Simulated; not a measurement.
in.yaml

```yaml
crystal:
  periodic: [false, false, false]
  atoms:
    - {symbol: Zr, position_ang: [0.000000, 0.000000, 0.000000]}
    - {symbol: H, position_ang: [0.000000, 0.000000, -1.963300]}
    - {symbol: H, position_ang: [0.000000, 0.000000, 1.963300]}
basis:
  gaussian: {orbitals: def2-SVP}
total_charge: 1
magnetization: {spin_polarized: false, initial_magnetization: 3}
correlation: {method: fci, electrons: outside_noble_gas}
```

```sh
$ dft run in.yaml --threads 1 --pin off --events-out ev --progress --plain --max-ram 2393MiB
```

Output:

```
731 factors; integrals over basis functions are off by at most 2.6e-7 eV
mean field evaluation 1: about -1284.9085 eV, gradient 6.9e0 eV
mean field evaluation 2: about -1284.9125 eV, gradient 6.8e0 eV
mean field evaluation 4: about -1285.4424 eV, gradient 1.0e0 eV
mean field evaluation 8: about -1285.6231 eV, gradient 9.1e-1 eV
mean field evaluation 16: about -1286.2064 eV, gradient 1.7e0 eV
mean field evaluation 32: about -1286.3264 eV, gradient 1.6e-1 eV
mean field evaluation 64: about -1285.7073 eV, gradient 2.0e0 eV
mean field evaluation 96: about -1284.3005 eV, gradient 1.1e1 eV
mean field evaluation 128: about -1286.2176 eV, gradient 7.0e-5 eV
mean field evaluation 160: about -1286.0394 eV, gradient 9.4e-1 eV
mean field evaluation 192: about -1286.3095 eV, gradient 1.5e-1 eV
mean field evaluation 224: about -1286.3243 eV, gradient 2.6e-1 eV
mean field evaluation 256: about -1286.0133 eV, gradient 3.4e0 eV
mean field evaluation 288: about -1286.1691 eV, gradient 2.4e0 eV
mean field evaluation 320: about -1286.3264 eV, gradient 1.6e-1 eV
mean field evaluation 352: about -1285.3539 eV, gradient 3.0e0 eV
mean field evaluation 384: about -1286.2463 eV, gradient 4.3e-1 eV
mean field -1286.32659750 eV, -47.2716305545 hartree, gradient 9.6e-7 eV, S^2 3.750000; 29 other end points of the search recorded, 0 dependent functions left out
mean field evaluation 416: about -1286.4067 eV, gradient 4.5e-2 eV
mean field evaluation 448: about -1286.4405 eV, gradient 1.2e0 eV
mean field evaluation 480: about -1286.4702 eV, gradient 3.6e-1 eV
mean field evaluation 512: about -1286.3743 eV, gradient 1.6e0 eV
mean field evaluation 544: about -1286.4285 eV, gradient 5.7e-2 eV
determinant -1286.02716001 eV, -47.2606264298 hartree, with singles and doubles -1287.98794257 eV, -47.3326838600 hartree
determinant -1286.00518715 eV, -47.2598189423 hartree, with singles and doubles -1288.03205375 eV, -47.3343049157 hartree
determinant -1285.66322308 eV, -47.2472519942 hartree, with singles and doubles -1287.88170497 eV, -47.3287797002 hartree
determinant -1285.27969844 eV, -47.2331577239 hartree, with singles and doubles -1287.49994365 eV, -47.3147502304 hartree
determinant -1286.02716001 eV, -47.2606264298 hartree, with singles and doubles -1287.99431316 eV, -47.3329179748 hartree
determinant -1286.00518715 eV, -47.2598189423 hartree, with singles and doubles -1288.04339421 eV, -47.3347216702 hartree
determinant -1285.66322308 eV, -47.2472519942 hartree, with singles and doubles -1287.96829089 eV, -47.3319616740 hartree
determinant -1285.27969844 eV, -47.2331577239 hartree, with singles and doubles -1287.65782134 eV, -47.3205521285 hartree
4 core orbitals not correlated: weight in the atoms' cores, before any rotation towards them, 0.998 or more for the frozen orbitals, at most 0.001 for the correlated occupied ones
reference -1286.02716001 eV, -47.2606264298 hartree; 4, 1 occupied and 33, 36 virtual orbitals, 731 factors
state -1288.08482391 eV, -47.3362441833 hartree
4 core orbitals not correlated: weight in the atoms' cores, before any rotation towards them, 0.999 or more for the frozen orbitals, at most 0.001 for the correlated occupied ones
state -1288.12941453 eV, -47.3378828586 hartree
Total energy: -1288.12941453 eV, -47.3378828586 hartree
```

Natural occupations: 1.9124 1.0091 0.8075 0.7993 0.1859 0.1855 0.0459 0.0111 0.0098 0.0056 0.0052 0.0044 0.0042 0.0023 0.0018 0.0015 0.0011 0.0010 0.0010 0.0009 0.0007 0.0006 0.0006 0.0006.

Ran on 1 thread of Arm Neoverse V1, shared host: 83 s wall, 0.16 GiB peak host memory.
